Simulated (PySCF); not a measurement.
# 1-chloro-2,2-dimethylpropane (C₅H₁₁Cl): NMR shifts, electronic excitations and K edges in gas and solvents, part 2 of 2

PySCF 2.14.0. Atoms count from 0. Earlier steps stand in the parts before.

### Step 6. Excited states and response: CAM-B3LYP/def2-SVPD in acetone

What the job is given:

```
{"job": {"kind": "uv", "xc": "CAM-B3LYP", "basis": "def2-SVPD", "solvent": "acetone", "nstates": 6, "ntriplets": 0}, "charge": 0, "multiplicity": 1}
C     -0.188593    -0.721823     1.095073
C      0.221597     0.747921     0.956184
C     -0.778363     1.479881     0.061192
C      1.626730     0.837125     0.360804
C      0.203808     1.338443     2.367843
Cl     0.663994     3.069313     2.437145
H     -0.194950    -1.212158     0.109415
H      0.511498    -1.276396     1.740131
H     -1.198728    -0.819451     1.523917
H     -0.525174     2.547033    -0.019717
H     -0.779167     1.047498    -0.951233
H     -1.801640     1.402969     0.462612
H      1.955992     1.883745     0.286444
H      1.647746     0.396311    -0.647749
H      2.357050     0.294661     0.982484
H     -0.801893     1.267682     2.806683
H      0.908524     0.804373     3.021364
```

Level: TDDFT CAM-B3LYP/def2-SVPD, vertical, IEF-PCM acetone (non-equilibrium linear response), core orbitals frozen in the response.

What it wrote:

```text
coarse grid: 13880 points
cycle   1  E = -656.8714199680  dE =  4.457e-01  |g| = 3.258e-01  |ddm| = 1.116e+01
cycle   2  E = -656.8847475954  dE = -1.333e-02  |g| = 2.695e-01  |ddm| = 1.865e+00
cycle   3  E = -656.9022570487  dE = -1.751e-02  |g| = 3.032e-02  |ddm| = 7.006e-01
cycle   4  E = -656.9024761652  dE = -2.191e-04  |g| = 1.495e-02  |ddm| = 1.215e-01
cycle   5  E = -656.9025316424  dE = -5.548e-05  |g| = 2.645e-03  |ddm| = 6.273e-02
cycle   6  E = -656.9025336903  dE = -2.048e-06  |g| = 7.827e-04  |ddm| = 1.062e-02
final grid: 126880 points
cycle   7  E = -656.9918188630  dE = -4.050e-05  |g| = 4.265e-03  |ddm| = 2.226e-01
cycle   8  E = -656.9918193434  dE = -4.804e-07  |g| = 4.185e-03  |ddm| = 4.211e-02
cycle   9  E = -656.9918238879  dE = -4.545e-06  |g| = 2.610e-04  |ddm| = 1.093e-02
cycle  10  E = -656.9918239016  dE = -1.366e-08  |g| = 1.720e-04  |ddm| = 1.672e-03
cycle  11  E = -656.9918239090  dE = -7.435e-09  |g| = 1.486e-05  |ddm| = 5.896e-04
cycle  12  E = -656.9918239091  dE = -8.777e-11  |g| = 5.975e-06  |ddm| = 8.544e-05
converged SCF energy = -656.9918239091

Static polarisability (au): isotropic 102.886, principal 97.658 97.955 113.045

Singlet excitations
state   eV       nm        f      main configurations
  1   7.4724    165.9   0.00750   H-1->L+1 0.70, H-1->L 0.12
  2   7.5316    164.6   0.01199   H->L+1 0.70, H->L 0.11
  3   8.2310    150.6   0.01020   H-1->L 0.67, H-1->L+2 0.18
  4   8.2753    149.8   0.02696   H->L 0.72, H->L+2 0.12
  5   9.1351    135.7   0.07008   H-1->L+2 0.29, H-3->L+1 0.23, H-3->L 0.22
  6   9.1360    135.7   0.16856   H-2->L+1 0.59, H-2->L 0.21
```

Run time: 97 s. Hardware: 1 thread, shared host.

This run: HOMO -9.78 eV, LUMO 1.41 eV; lowest singlet 7.47 eV.

### Step 7. Excited states and response: CAM-B3LYP/def2-SVPD in dichloromethane

The job, as its differences from that of step 6:

```diff
@@ -1,2 +1,2 @@
-{"job": {"kind": "uv", "xc": "CAM-B3LYP", "basis": "def2-SVPD", "solvent": "acetone", "nstates": 6, "ntriplets": 0}, "charge": 0, "multiplicity": 1}
+{"job": {"kind": "uv", "xc": "CAM-B3LYP", "basis": "def2-SVPD", "solvent": "dichloromethane", "nstates": 6, "ntriplets": 0}, "charge": 0, "multiplicity": 1}
 C     -0.188593    -0.721823     1.095073
```

Method: TDDFT CAM-B3LYP/def2-SVPD, vertical, IEF-PCM dichloromethane (non-equilibrium linear response), core orbitals frozen in the response.

What it wrote:

```text
coarse grid: 13880 points
cycle   1  E = -656.8707531942  dE =  4.464e-01  |g| = 3.265e-01  |ddm| = 1.116e+01
cycle   2  E = -656.8840570537  dE = -1.330e-02  |g| = 2.711e-01  |ddm| = 1.864e+00
cycle   3  E = -656.9017862545  dE = -1.773e-02  |g| = 3.066e-02  |ddm| = 7.034e-01
cycle   4  E = -656.9020084842  dE = -2.222e-04  |g| = 1.526e-02  |ddm| = 1.226e-01
cycle   5  E = -656.9020662933  dE = -5.781e-05  |g| = 2.694e-03  |ddm| = 6.372e-02
cycle   6  E = -656.9020684138  dE = -2.120e-06  |g| = 8.006e-04  |ddm| = 1.071e-02
final grid: 126880 points
cycle   7  E = -656.9913579757  dE = -4.048e-05  |g| = 4.282e-03  |ddm| = 2.226e-01
cycle   8  E = -656.9913584029  dE = -4.272e-07  |g| = 4.220e-03  |ddm| = 4.219e-02
cycle   9  E = -656.9913630260  dE = -4.623e-06  |g| = 2.667e-04  |ddm| = 1.099e-02
cycle  10  E = -656.9913630401  dE = -1.409e-08  |g| = 1.729e-04  |ddm| = 1.653e-03
cycle  11  E = -656.9913630476  dE = -7.508e-09  |g| = 1.525e-05  |ddm| = 5.948e-04
cycle  12  E = -656.9913630477  dE = -9.072e-11  |g| = 6.042e-06  |ddm| = 8.522e-05
converged SCF energy = -656.9913630477

Static polarisability (au): isotropic 99.461, principal 94.118 94.487 109.778

Singlet excitations
state   eV       nm        f      main configurations
  1   7.4644    166.1   0.00742   H-1->L+1 0.81
  2   7.5246    164.8   0.01181   H->L+1 0.80
  3   8.2144    150.9   0.01015   H-1->L 0.69, H-1->L+2 0.18
  4   8.2600    150.1   0.02771   H->L 0.74, H->L+2 0.13
  5   9.1265    135.9   0.17188   H-2->L 0.67, H-2->L+1 0.18
  6   9.1286    135.8   0.06746   H-3->L 0.44, H-1->L+2 0.30
```

Run time: 97 s. Hardware: 1 thread, shared host.

This run: HOMO -9.77 eV, LUMO 1.40 eV; lowest singlet 7.46 eV.

### Step 8. K-edge absorption: BHandHLYP/def2-SVPD+aug-pcX-1+pcseg-1

The job, as its differences from that of step 7:

```diff
@@ -1,2 +1,2 @@
-{"job": {"kind": "uv", "xc": "CAM-B3LYP", "basis": "def2-SVPD", "solvent": "dichloromethane", "nstates": 6, "ntriplets": 0}, "charge": 0, "multiplicity": 1}
+{"job": {"kind": "xas", "xc": "BHandHLYP", "basis": {"default": "aug-pcX-1", "H": "pcseg-1", "Cl": "def2-SVPD"}}, "charge": 0, "multiplicity": 1}
 C     -0.188593    -0.721823     1.095073
```

Method: core-valence-separated TDA BHandHLYP/aug-pcX-1 H:pcseg-1 Cl:def2-SVPD, K edges, non-relativistic, gas phase.

What it wrote:

```text
coarse grid: 13880 points
cycle   1  E = -656.9658157960  dE =  4.797e-01  |g| = 3.495e-01  |ddm| = 4.494e+00
cycle   2  E = -656.9853469202  dE = -1.953e-02  |g| = 2.611e-01  |ddm| = 9.769e-01
cycle   3  E = -657.0014062254  dE = -1.606e-02  |g| = 4.682e-02  |ddm| = 3.865e-01
cycle   4  E = -657.0019012790  dE = -4.951e-04  |g| = 1.965e-02  |ddm| = 1.155e-01
cycle   5  E = -657.0019938563  dE = -9.258e-05  |g| = 2.828e-03  |ddm| = 3.032e-02
cycle   6  E = -657.0019960320  dE = -2.176e-06  |g| = 1.098e-03  |ddm| = 6.817e-03
final grid: 126880 points
cycle   7  E = -657.0693902147  dE = -7.396e-05  |g| = 4.239e-03  |ddm| = 7.964e-02
cycle   8  E = -657.0693904279  dE = -2.132e-07  |g| = 3.994e-03  |ddm| = 1.204e-02
cycle   9  E = -657.0693944926  dE = -4.065e-06  |g| = 3.522e-04  |ddm| = 5.893e-03
cycle  10  E = -657.0693945176  dE = -2.497e-08  |g| = 1.836e-04  |ddm| = 8.350e-04
cycle  11  E = -657.0693945255  dE = -7.919e-09  |g| = 1.858e-05  |ddm| = 2.536e-04
cycle  12  E = -657.0693945256  dE = -1.012e-10  |g| = 8.290e-06  |ddm| = 4.840e-05
converged SCF energy = -657.0693945256

C K edge
   eV          f      from atoms
  284.936   0.06977   C4
  285.388   0.01091   C0
  285.412   0.01753   C2 C3
  285.412   0.00750   C3 C2
  286.022   0.01624   C3 C2
  286.023   0.04099   C2 C3
  286.149   0.03063   C0
  286.170   0.02991   C0
  286.281   0.02784   C3
  286.282   0.00845   C2
  286.734   0.01252   C3
  286.736   0.00457   C2
  286.872   0.00468   C0
  286.886   0.00331   C1
  286.993   0.01317   C3
  286.994   0.01286   C2
  287.071   0.01839   C4
  287.087   0.00249   C0
  287.094   0.00412   C3
  287.096   0.00323   C2
  287.211   0.00546   C1
  287.229   0.00492   C3 C2
  287.231   0.00110   C2 C3
  287.412   0.00287   C3 C2
```

Wall time 60 s (1 thread, shared host).

### Step 9. Run by run: NMR shifts

Shifts (ppm), means over like atoms, with basis size and wall time:

```csv
run,C4,C1,C0,H15,H6,functions,time
PBE0/pcSseg-1 in acetone,64.2,34.3,28.4,3.37,0.97,164,65 s
PBE0/pcSseg-1 in dichloromethane,64.0,34.2,28.4,3.34,0.97,164,53 s
```

The continuum's effect on the ground state:

```csv
solvent,ε,polarisation energy (Eh),μ (D)
dichloromethane,8.93,-0.0042,2.73
acetone,20.49,-0.0048,2.80
```

### Step 10. Run by run: electronic excitations

Excitations and ground-state properties, with basis size and wall time:

```csv
run,lowest singlet (eV),brightest (eV),f,gap (eV),α (Å³),μ (D),functions,time
CAM-B3LYP/def2-SVPD,7.41,8.17,0.018,10.88,11.29,2.10,215,1.9 min
CAM-B3LYP/def2-SVPD in acetone,7.47,9.14,0.169,11.19,15.25,2.85,215,97 s
CAM-B3LYP/def2-SVPD in dichloromethane,7.46,9.13,0.172,11.17,14.74,2.77,215,97 s
```

The continuum's effect on the ground state:

```csv
solvent,ε,polarisation energy (Eh),μ (D)
dichloromethane,8.93,-0.0045,2.77
acetone,20.49,-0.0052,2.85
```

### Step 11. Outcome

The summary covers parts 1 to 2.

| quantity | value |
| --- | --- |
| point group | Cs |
| rotational constants (main isotopes) | 4.40, 1.72, 1.71 GHz |
| 13C shifts against TMS (PBE0/pcSseg-1, acetone, means over atoms taken as alike) | 64.2, 34.3, 28.4 ppm |
| 1H shifts against TMS (PBE0/pcSseg-1, acetone, means over atoms taken as alike) | 3.37, 0.97 ppm |
| shieldings of Cl (PBE0/pcSseg-1, acetone) | Cl5 912.0 ppm |
| lowest singlet (CAM-B3LYP/def2-SVPD) | 7.41 eV (167 nm), f = 0.004 |
| brightest single state of those computed | state 4, 8.17 eV, f = 0.018 |
| C K edge | first line 284.94 eV, strongest 284.94 eV (f = 0.070) |
| range of the shift of C4 | 64.0 to 64.2 ppm |
| range of the lowest singlet | 7.41 to 7.47 eV |

What this shows: Over 4 steps the energy fell by 0.039 eV; of the close pairs, C0–H8 changed most, 1.088 to 1.102 Å. C4 (sp3 CH2 bonded to Cl) lies farthest downfield among carbon, at 64.2 ppm; deshielded by the electronegative neighbour. The most deshielded hydrogen is H15, H16 (mean) (hydrogen on an sp3 CH2 bonded to Cl), at 3.37 ppm: its carbon carries Cl, which withdraws density. At PBE0/pcSseg-1: The largest span, 285 ppm, is at Cl5, where the paramagnetic term is -234 ppm. The first singlet state (HOMO→LUMO+1 0.62, HOMO→LUMO 0.15) lies at 7.41 eV and is weak; of the 6 states computed, the strongest absorption comes from state 4 at 8.17 eV. Absolute edge energies from this method are off by several eV; spacings are better. Among the atoms with a shift in every run: In ppm, C4 moves most: its shift spreads over 0.2 ppm, from 64.0 (PBE0/pcSseg-1 in dichloromethane) to 64.2 (PBE0/pcSseg-1 in acetone). Part of that comes from the computed reference. The continuum holds electrostatics alone: no hydrogen bonds to the solvent, and the gas-phase geometry is kept.
